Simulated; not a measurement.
Program: an electronic-structure code.

Input:

```yaml
crystal:
  periodic: [false, false, false]
  atoms:
    - { symbol: C, position_ang: [-1.291698, -0.160095, 0.641355] }
    - { symbol: C, position_ang: [0.145406, -0.122463, 0.203149] }
    - { symbol: C, position_ang: [1.137813, -0.699908, 1.172251] }
    - { symbol: C, position_ang: [0.545016, 0.347031, -0.984124] }
    - { symbol: "N", position_ang: [-0.256648, 0.796251, -2.043923] }
    - { symbol: H, position_ang: [-1.706138, -1.17274, 0.576871] }
    - { symbol: H, position_ang: [-1.386083, 0.151725, 1.68583] }
    - { symbol: H, position_ang: [-1.942083, 0.490999, 0.052907] }
    - { symbol: H, position_ang: [1.110103, -0.176386, 2.134314] }
    - { symbol: H, position_ang: [0.924139, -1.75362, 1.385793] }
    - { symbol: H, position_ang: [2.158411, -0.642838, 0.790267] }
    - { symbol: H, position_ang: [1.601356, 0.328705, -1.233093] }
    - { symbol: H, position_ang: [0.155836, 1.558658, -2.567083] }
    - { symbol: H, position_ang: [-1.20833, 1.025484, -1.785816] }
basis:
  gaussian: { orbitals: def2-mTZVP }
hamiltonian:
  xc: b3lyp
  dispersion: d4
neb:
  order_check: false
  images: 5
  f_tol: 0.03
  max_iterations: 8
  final_atoms:
    - { symbol: C, position_ang: [-1.29303632, -0.17034539, 0.63593232] }
    - { symbol: C, position_ang: [0.14480754, -0.12737388, 0.20063974] }
    - { symbol: C, position_ang: [1.12695289, -0.78516955, 1.12815041] }
    - { symbol: C, position_ang: [0.5631423, 0.48775526, -0.91120406] }
    - { symbol: "N", position_ang: [-0.19747181, 1.25341062, -1.80664429] }
    - { symbol: H, position_ang: [-1.55651542, -1.16637871, 1.0039157] }
    - { symbol: H, position_ang: [-1.48715661, 0.52935647, 1.45677683] }
    - { symbol: H, position_ang: [-1.99636344, 0.0708502, -0.16409689] }
    - { symbol: H, position_ang: [1.10887416, -0.32592651, 2.12334156] }
    - { symbol: H, position_ang: [0.89472168, -1.84622903, 1.27150615] }
    - { symbol: H, position_ang: [2.14913664, -0.71474146, 0.75261817] }
    - { symbol: H, position_ang: [1.62177856, 0.48679371, -1.15091419] }
    - { symbol: H, position_ang: [0.10550721, 1.16964601, -2.76903562] }
  initial_path: idpp
```

Run as:

```bash
$ dft run input.yaml --threads 2 --pin off --max-ram 3072MiB --backend cpu --events-out ev --progress --plain --runs-dir out
```

Problem. Does this input run?

Solution. The input was rejected before any iteration.

```
Error: invalid value for `neb.final_atoms`: lists 13 atoms but crystal.atoms has 14 — the final endpoint must contain the same atoms in the same order
```

Timing: the B3LYP-D4/def2-mTZVP path search behind this (14 atoms in its input) lasted 0.03 s of wall time on 2 threads of Arm Neoverse V1. The host was shared with other jobs. The program was a development build.
